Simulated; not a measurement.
The input, for the program:

```yaml
crystal:
  periodic: [false, false, false]
  atoms:
    - {symbol: Ga, position_ang: [0.000000, 0.000000, 0.000000]}
    - {symbol: H, position_ang: [0.841078, 0.856031, 1.745137]}
    - {symbol: H, position_ang: [-0.853982, -0.843127, 1.745152]}
    - {symbol: H, position_ang: [-0.843116, 0.841066, -1.751419]}
    - {symbol: H, position_ang: [0.856020, -0.853970, -1.738871]}
basis:
  gaussian: {orbitals: STO-3G}
total_charge: 1
magnetization: {spin_polarized: false, initial_magnetization: 2}
correlation: {method: fic_mrcisd_q_relaxed, electrons: all, active_space: {window: {electrons: 6, orbitals: 6}, states: [{multiplicity: 3, weights: [1, 1, 1, 0.5]}, {multiplicity: 5, weights: [1]}], root: 1}}
scf: {lower_state_search: light}
```

```sh
$ dft run in.yaml --threads 1 --pin off --events-out ev --progress --plain --max-ram 2393MiB
```

Output:

```
272 factors; integrals over basis functions are off by at most 3.3e-8 eV
mean field evaluation 1: about -51769.1070 eV, gradient 1.5e1 eV
mean field evaluation 2: about -51769.1162 eV, gradient 1.5e1 eV
mean field evaluation 4: about -51770.1220 eV, gradient 3.3e0 eV
mean field evaluation 8: about -51770.2147 eV, gradient 5.5e-1 eV
mean field evaluation 16: about -51774.5207 eV, gradient 8.1e-1 eV
mean field evaluation 32: about -51774.4216 eV, gradient 2.2e-5 eV
mean field evaluation 64: about -51774.2081 eV, gradient 9.5e-3 eV
mean field evaluation 96: about -51774.5455 eV, gradient 1.7e-3 eV
mean field evaluation 128: about -51774.2590 eV, gradient 1.3e-1 eV
mean field evaluation 160: about -51774.3014 eV, gradient 7.4e-1 eV
...
contracted CI cycle 120: correlation -2.28378630 eV, -0.0839275984 hartree, residual 6.98e-4 eV
contracted CI cycle 121: correlation -2.28378629 eV, -0.0839275980 hartree, residual 5.13e-4 eV
contracted CI cycle 122: correlation -2.28378629 eV, -0.0839275981 hartree, residual 2.32e-4 eV
contracted CI cycle 123: correlation -2.28378629 eV, -0.0839275982 hartree, residual 1.57e-4 eV
contracted CI cycle 124: correlation -2.28378629 eV, -0.0839275982 hartree, residual 1.44e-4 eV
contracted CI cycle 125: correlation -2.28378629 eV, -0.0839275983 hartree, residual 2.18e-4 eV
contracted CI cycle 126: correlation -2.28378629 eV, -0.0839275981 hartree, residual 7.81e-4 eV
contracted CI cycle 127: correlation -2.28378629 eV, -0.0839275982 hartree, residual 1.40e-4 eV
contracted CI cycle 128: correlation -2.28378629 eV, -0.0839275982 hartree, residual 7.63e-5 eV
contracted CI cycle 129: correlation -2.28378629 eV, -0.0839275982 hartree, residual 5.54e-5 eV
state -51770.66890196 eV, -1902.5369907273 hartree; corrected -51774.65386541 eV, -1902.6834354330 hartree
state -51775.58140161 eV, -1902.7175217596 hartree; corrected -51778.59629746 eV, -1902.8283171386 hartree
state -51775.51175230 eV, -1902.7149621945 hartree; corrected -51778.50623871 eV, -1902.8250075404 hartree
state -51775.47050300 eV, -1902.7134463108 hartree; corrected -51778.58220197 eV, -1902.8277991390 hartree
state -51775.38361272 eV, -1902.7102531521 hartree; corrected -51778.39221705 eV, -1902.8208173218 hartree
state -51773.08700420 eV, -1902.6258543455 hartree; corrected -51775.86732161 eV, -1902.7280291260 hartree
1 active orbitals were swapped for others, from the solution at -51774.76016904 eV, -1902.6873420193 hartree to that at -51774.78783528 eV, -1902.6883587351 hartree; typed "places" are swapped only where nearly empty or full, and so, without "given_window_search", are "orbital_numbers", "shells" and a window whose orbitals a file names under [Active]
2 active orbitals were swapped for others, from the solution at -51774.78783528 eV, -1902.6883587351 hartree to that at -51774.96499277 eV, -1902.6948691526 hartree; typed "places" are swapped only where nearly empty or full, and so, without "given_window_search", are "orbital_numbers", "shells" and a window whose orbitals a file names under [Active]
Total energy: -51778.50623871 eV, -1902.8250075404 hartree
```

Natural occupations, averaged over the states: 1.6456 1.3566 1.3349 1.2446 0.3625 0.0557.

Ran on 1 thread of Arm Neoverse N1, shared host: 95 s wall, 0.2 GiB peak host memory.
